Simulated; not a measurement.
The first iterations of a band of CH6AlN (9 atoms, charge 0, multiplicity 1).

Theory: RKS PBE0-D4/def2-TZVP.

```json
{
 "movable images": "7",
 "climbing image": "yes",
 "spring": "5.0 eV/Å²",
 "optimiser": "quadratic models (default)",
 "start path": "through a guess of the saddle point",
 "force threshold": "0.05 eV/Å",
 "iteration limit": "60",
 "end points": "relaxed"
}
```

First end point:

```xyz
9
Properties=species:S:1:pos:R:3
Al 0.454 -0.111 -0.074
N 0.781 0.137 1.649
H 0.083 0.321 2.351
H 1.695 0.104 2.070
H 1.714 -0.391 -0.999
C -1.376 -0.024 -0.740
H -1.691 -0.993 -1.140
H -2.093 0.262 0.035
H -1.466 0.694 -1.560
```

Last end point:

```xyz
9
Properties=species:S:1:pos:R:3
Al 0.511 0.659 -1.056
N 1.008 -0.017 1.019
H 0.468 0.518 1.695
H 0.760 -0.994 1.145
H 1.990 0.094 1.244
C -1.370 0.032 -0.675
H -1.409 -1.042 -0.439
H -1.815 0.560 0.182
H -2.044 0.190 -1.524
```

| iteration | highest image above the first end (eV) | largest band force component (eV/Å) |
| --- | --- | --- |
| 1 | 18.658 | 64.003 |
| 2 | 6.020 | 16.364 |
| 3 | 3.958 | 9.284 |
| 4 | 3.537 | 2.755 |
| 5 | 3.243 | 2.149 |
| 6 | 2.388 | 2.129 |
| 7 | 2.855 | 7.328 |
| 8 | 2.718 | 1.102 |
| 9 | 3.152 | 0.888 |
| 10 | 3.508 | 0.732 |

Task: Does the band converge within its limit, and where does its top end?

Result: The forces met the threshold. It ended after 30 iterations with the highest image 3.002 eV above the first end. The profile has 2 maxima (images 2, 5) with wells between them (image 3): this band takes more than one step, which may be the mechanism or a detour left from its start path. Neighbouring images differ by up to 2.5 eV, so the band resolves the path poorly. A vibrational analysis at the climbing image gives one clearly imaginary mode, 1450i cm⁻¹: a first-order saddle point. The orbitals stay closed-shell, which can raise the energy where a bond breaks towards radicals; this wasn't checked here.

Run time: 3.1 min on 4 threads of Arm Neoverse V2, on a shared host, peak memory 0.24 GiB.
